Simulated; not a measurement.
Hematite (α-Fe2O3) was calculated with LDA (PAW).

Settings: plane-wave cutoff 520 eV, 8×8×8 k mesh, Fermi–Dirac smearing 0.01 eV, spin-polarised with opposed moments (the run ends in a low-spin state with about 1.1 μB per Fe, whereas real hematite is high-spin at ambient pressure), scalar-relativistic PAW data made under PBE.

Shape and atoms are relaxed at each volume.

Pressure at four volumes; x = ln(V/8.198 Å³). One pressure is withheld.

| V (Å³/atom) | x | P (GPa) |
|---|---|---|
| 7.870 | -0.0408 | 12.82 |
| 8.198 | 0.0000 | 0.00 |
| 8.362 | 0.0198 | -5.22 |
| 8.526 | 0.0392 | ? |

Pass a parabola P(x) through the three rows shown, estimate the bulk modulus and its pressure derivative near zero pressure, and predict the withheld pressure.

Slopes between the rows: (0.00 − (12.82))/(0.0000 − (-0.0408)) = -314.22 and (-5.22 − (0.00))/(0.0198 − (0.0000)) = -263.64 GPa. Their difference over the span 0.0606 is c = 50.58/0.0606 = 834.7 GPa, so P(x) = 12.82 + (-314.22)(x − (-0.0408)) + 834.7 (x − (-0.0408))(x − (0.0000)). At the middle row B = −dP/dx = −[-314.22 + 834.7 × 0.0408] = 280.2 GPa, and B′ = dB/dP = 2c/B = 6.0. At x = 0.0392 the parabola gives -9.70 GPa; the run gives -9.74 GPa. The Birch–Murnaghan fit to the energies at all volumes has B0 = 279 GPa and B′ = 5.9.

Measured, for comparison: bulk modulus 204 GPa (300 K, copied from a table, unchecked, no zero-point or thermal correction, sources range from 204 to 231; as tabulated in BurnMan's mineral tables). Computed less measured: bulk modulus not scored (unchecked).

Note: the low-spin state found here has no gap, whereas real, high-spin hematite has one. The computed volume and bulk modulus belong to the low-spin state too, so the measured bulk modulus is that of a different spin state.

The program is a first-principles code.
